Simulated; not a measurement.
Species: 5-methylhex-1-ene, C7H14 (charge 0, singlet). 
Geometry from a B3LYP-D3(BJ)/def2-TZVP optimisation:
SMILES: C=CCCC(C)C
```xyz
21

C     -2.4693    -0.9369    -0.7997
C     -1.3808     0.1245    -0.6355
C     -1.9454     1.3696     0.0502
C     -0.1767    -0.4599     0.1124
C      1.0474     0.4617     0.1797
C      2.2052    -0.1787     0.8796
C      3.3872    -0.4331     0.3332
H     -2.0893    -1.8183    -1.3203
H     -3.3178    -0.5495    -1.3675
H     -2.8429    -1.2611     0.1757
H     -1.0397     0.4148    -1.6368
H     -2.2638     1.1354     1.0703
H     -1.2141     2.1766     0.1051
H     -2.8152     1.7499    -0.4893
H     -0.4857    -0.7281     1.1297
H      0.1219    -1.3942    -0.3719
H      1.3443     0.7523    -0.8324
H      0.7794     1.3822     0.7077
H      2.0321    -0.4632     1.9153
H      3.6025    -0.1700    -0.6967
H      4.1827    -0.9092     0.8920
```


Quantity: enthalpy of formation at 298 K (from the atomisation energy, B3LYP-D3(BJ)/def2-TZVP harmonic zero-point and thermal terms from the program, and the atoms' enthalpies of formation in the G2/97 table; no spin-orbit terms, and no core term in the frozen-core levels), in kcal/mol. Valence correlation only, unless marked. UHF or UKS for open shells. No spin-orbit coupling. Non-relativistic. The coupled-cluster limit lacks core correlation, which all-electron functionals hold. Basis-set limits of correlation are two-point, X^-3; Hartree-Fock from the larger set. The bracket is a focal-point correction in the basis named.

Measured: -15.7 kcal/mol (CRC Handbook, as tabulated in the package chemicals); it holds spin-orbit and relativistic effects, and any other conformers, which these rows lack, and core correlation, which the frozen-core levels lack. This is an older compilation, not checked against later work.

```
level                                                                 program  enthalpy of formation at 298 K (kcal/mol)  error against measurement
-------------------------------------------------------------  --------------  -----------------------------------------  -------------------------
HF/STO-3G                                                             unnamed                                      106.7                      122.4
BLYP-D4/def2-TZVPD                                            unnamed + dftd4                                       -2.1                       13.6
BLYP/def2-TZVPD                                                       unnamed                                       20.0                       35.7
B3LYP-D4/def2-TZVPD                                           unnamed + dftd4                                      -13.9                        1.8
CAM-B3LYP-D4/def2-TZVPD                                       unnamed + dftd4                                      -21.3                       -5.6
MP2/cc-pVDZ                                                           unnamed                                      100.7                      116.4
RI-MP2/CBS(cc-pVTZ,cc-pVQZ)                                           unnamed                                      -32.4                      -16.7
SCS-MP2/STO-3G                                                        unnamed                                     -100.7                      -85.0
CCSD(T)/aug-cc-pVTZ                                                   unnamed                                       21.2                       36.9
RI-MP2/CBS(aug-cc-pVTZ,aug-cc-pVQZ)+[CCSD(T)-MP2]/aug-cc-pVTZ         unnamed                                      -13.4                        2.3
```
